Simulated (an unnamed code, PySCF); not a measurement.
System: C₆H₁₂Cl, charge 0, multiplicity 2. It need not be the lowest isomer of its formula. 
Geometry from a B3LYP-D3(BJ)/def2-TZVP (unnamed code) optimisation:
```
C
H 1 1.0964
H 1 1.1018 2 105.00
C 1 1.4836 2 109.80 3 -116.87
H 4 1.0856 1 118.53 2 -157.82
C 4 1.4544 5 117.40 1 166.45
H 6 1.0879 4 112.08 5 160.80
C 6 1.5125 7 112.09 4 132.23
H 8 1.0886 6 111.09 7 54.18
H 8 1.0902 9 108.56 6 -121.92
H 8 1.0930 9 108.68 10 -117.80
C 1 1.5302 2 110.04 3 116.95
H 12 1.0938 1 109.18 2 64.47
H 12 1.0943 13 106.29 1 -117.37
C 12 1.5251 13 109.82 14 -118.58
H 15 1.0912 12 111.37 13 58.09
H 15 1.0925 16 107.82 12 -122.08
H 15 1.0926 16 107.74 17 -115.84
Cl 6 1.9163 7 100.65 4 -114.16
```
Charge 0, spin multiplicity 2.


Wanted: enthalpy of formation at 298 K (from the atomisation energy, B3LYP-D3(BJ)/def2-TZVP harmonic zero-point and thermal terms from PySCF, and the atoms' enthalpies of formation in the G2/97 table; no spin-orbit terms, and no core term in the frozen-core levels), in kcal/mol. Cores are frozen in the correlated levels unless marked. Open shells are spin-unrestricted. No spin-orbit coupling. Non-relativistic. The coupled-cluster limit lacks core correlation, which all-electron functionals hold. CBS marks a two-point X^-3 extrapolation of the correlation energy; Hartree-Fock from the larger set. The bracket is a focal-point correction in the basis named.

```csv
level,program,enthalpy of formation at 298 K (kcal/mol),minus last row
PBE-D3(BJ)/def2-TZVPD,unnamed code + dftd3,-42.7,-40.1
HSE06-D3(BJ)/def2-TZVPD,unnamed code + dftd3,-21.5,-18.9
CAM-B3LYP-D4/def2-TZVPD,unnamed code + dftd4,-10.6,-8.0
LC-wPBE-D3(BJ)/def2-TZVPD,unnamed code + dftd3,-11.5,-8.9
LC-wPBE-D4/def2-TZVPD,unnamed code + dftd4,-12.6,-10.0
B2GP-PLYP/def2-TZVPD,unnamed code,21.7,24.3
"RI-MP2/CBS(cc-pV(T+d)Z,cc-pV(Q+d)Z)+[CCSD(T)-MP2]/cc-pV(T+d)Z",unnamed code,-2.6,0.0
```
